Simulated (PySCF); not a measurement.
[C3H4NS]-: core ionisation energies

Compound: C3H4NS (charge -1).
Atom-mapped SMILES: `[CH2:1]=[N:2][C:3](=[CH2:4])[S-:5]`

Geometry (PBE0-D3(BJ)/def2-SVP, Å), atoms numbered from 1 in this order:
```
atom  x, y, z in Å
C1     1.6712    0.2096    0.3753
N2     0.5083    0.4651   -0.0618
C3    -0.4598   -0.6024   -0.0964
C4    -1.6608   -0.1763   -0.5848
S5    -0.0829   -2.2052    0.4309
H6     1.9368   -0.8100    0.7235
H7     2.4186    1.0212    0.4047
H8    -1.7747    0.8690   -0.8883
H9    -2.5045   -0.8644   -0.6755
```

Level of theory: delta-SCF UKS SCAN, pcX-2 on the ionised atom, pcseg-1 elsewhere, spin-free X2C (PySCF 2.14.0). Each binding energy is the total energy of the core-ionised species, with the hole localised on one atom, minus that of the ground state; both are solved self-consistently, so orbital relaxation is included.

Problem. List the computed XPS lines with their assignment.

Solution. 
```tsv
atom(s)	bonded to	level	binding energy (eV)	above the level's lowest (eV)	count
N2	C (double bond) and C	N 1s	399.75	0.00	1
C3	N, S and C (double bond)	C 1s	286.28	+2.01	1
C4	C (double bond) and 2 H	C 1s	284.27	0.00	1
S5	C	S 1s	2469.44	0.00	1
```

The listed C 1s values span 2.01 eV, from C4 (bonded to C (double bond) and 2 H) to C3 (bonded to N, S and C (double bond)).

Problem. Which photon wavelength matches the N 1s of N2 (atom 2) threshold?

Solution. λ = hc/E = 12398.42 eV Å / 399.75 eV = 31.015 Å.

Problem. Which effective nuclear charge Zeff reproduces each element's mean 1s value in the hydrogen-like formula E = 13.606 eV × Zeff²?

Solution. C (Z = 6): mean 285.3 eV, Zeff = 4.58, Z − Zeff = 1.42; N (Z = 7): mean 399.8 eV, Zeff = 5.42, Z − Zeff = 1.58; S (Z = 16): mean 2469.4 eV, Zeff = 13.47, Z − Zeff = 2.53. Means run over the listed sites, weighted by atom count.

The list is incomplete; no value stands for C 1s of C1 (hole states with ⟨S²⟩ of 1 or more are left out). Spin contamination (⟨S²⟩ against 0.75 for a pure doublet) is marked for C 1s of C3 (0.99), which makes this value less certain. The species carries charge -1, so core ionisation leaves a neutral species. The basis sets have no added diffuse functions. Geometry: PBE0-D3(BJ)/def2-SVP, one conformer, isolated ion. The geometry's basis has no diffuse functions, a weakness for an anion.

Run time: the PySCF run behind this (9 atoms in its input) needed 61 s (wall time) on one thread (processor not recorded).
